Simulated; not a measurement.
# From CH3F to CH3FO3: predicting a member

On one C centre that keeps F, n of the H ligands are replaced by OH. The atomisation energy (no zero-point term) y in kJ/mol at CCSD(T)/CBS estimate. Shapes: PBE0-D4/def2-TZVP. Flexible molecules stand in one conformer, not always the lowest. Programs: an electronic-structure code.

```
molecule  n  y (kJ/mol)
    CH3F  0        1769
   CH3FO  1        2220
  CH3FO2  2           ?
  CH3FO3  3        3162
```

Problem. Fit y = c + s·n to the known rows and predict CH3FO2.

Solution. 
1. Means of the 3 rows: n = 1.33333, y = 2383.7.
2. Σ(Δn)² = 4.6667, Σ(Δn·Δy) = 2171.3, so the slope is 2171.3/4.6667 = 465.28.
3. Intercept: 2383.7 − (465.28) × 1.33333 = 1763.3. The largest residual of the fit is 8.6.
4. CH3FO2: 1763.3 + (465.28) × 2 = 2694 kJ/mol.

The run gave 2690 kJ/mol, so the prediction is off by +4 kJ/mol, within the largest residual. The steps per swap are +451, +470, +472 kJ/mol. The slope is the difference between a C–OH and a C–H bond with the ligands’ own bonds. Other levels give for CH3FO2: PBE-D4/def2-TZVPP 2776; r2SCAN-D4/def2-TZVPP 2689; MP2/def2-SVP 2597 kJ/mol. The CBS estimate extrapolates MP2 from def2-TZVPP and def2-QZVPP and adds CCSD(T) − MP2 in the triple-zeta set, cores frozen.

Run times: 12 of the runs behind this (inputs of 5 to 8 atoms) took 0.25 to 3.7 s of wall time each (median 1.7 s), on 2 threads of Arm Neoverse V1 or Intel Xeon 6975P-C (where recorded). Some hosts were shared, and the program was a development build.
